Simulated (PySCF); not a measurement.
Species: 3-methylfuran, C5H6O.
Z-matrix (Å and degrees, GFN2-xTB geometry), rows numbered from 1:
```
C 
C   1  1.4882
C   2  1.4230  1  126.86
C   3  1.3585  2  106.20  1   179.93
O   4  1.3425  3  110.72  2     0.08
C   5  1.3463  4  106.83  3    -0.03
H   1  1.0868  2  110.29  3  -179.09
H   1  1.0892  2  110.46  3   -58.71
H   1  1.0893  2  110.37  3    60.59
H   3  1.0709  2  126.69  1    -0.13
H   4  1.0720  3  131.94  2   179.99
H   6  1.0719  2  131.68  1     0.13
```

Lines to be assigned: C 1s: 290.20 (area 1), 290.42 (area 1), 290.91 (area 1), 291.22 (area 1), 291.44 (area 1) eV; O 1s: 539.86 eV.

Computed, not measured: PySCF 2.14.0, delta-SCF UKS SCAN, pcX-2 on the ionised atom, pcseg-1 elsewhere, spin-free X2C. Geometry: GFN2-xTB; no solvent, vibrations or thermal averaging.

Which carbon gives which C 1s line?

290.20 eV: C3 (aromatic CH carbon); 290.42 eV: C2 (substituted aromatic carbon); 290.91 eV: C1 (benzylic-type carbon); 291.22 eV: C6 (aromatic CH next to a ring oxygen); 291.44 eV: C4 (aromatic CH next to a ring oxygen). The listed C 1s values span 1.24 eV, from C3 (bonded to 2 C (aromatic in the SMILES) and H) to C4 (bonded to O (aromatic in the SMILES), C (aromatic in the SMILES) and H).

Bonded neighbours of each site: C1: C and 3 H; C2: 2 C (aromatic in the SMILES) and C; C3: 2 C (aromatic in the SMILES) and H; C4: O (aromatic in the SMILES), C (aromatic in the SMILES) and H; O5: 2 C (aromatic in the SMILES); C6: O (aromatic in the SMILES), C (aromatic in the SMILES) and H.

Which effective nuclear charge Zeff reproduces each element's mean 1s value in the hydrogen-like formula E = 13.606 eV × Zeff²?

C (Z = 6): mean 290.8 eV, Zeff = 4.62, Z − Zeff = 1.38; O (Z = 8): mean 539.9 eV, Zeff = 6.30, Z − Zeff = 1.70. Means run over the listed sites, weighted by atom count.

The PySCF run behind this (12 atoms in its input) needed 45 s of wall time on one thread (processor not recorded).
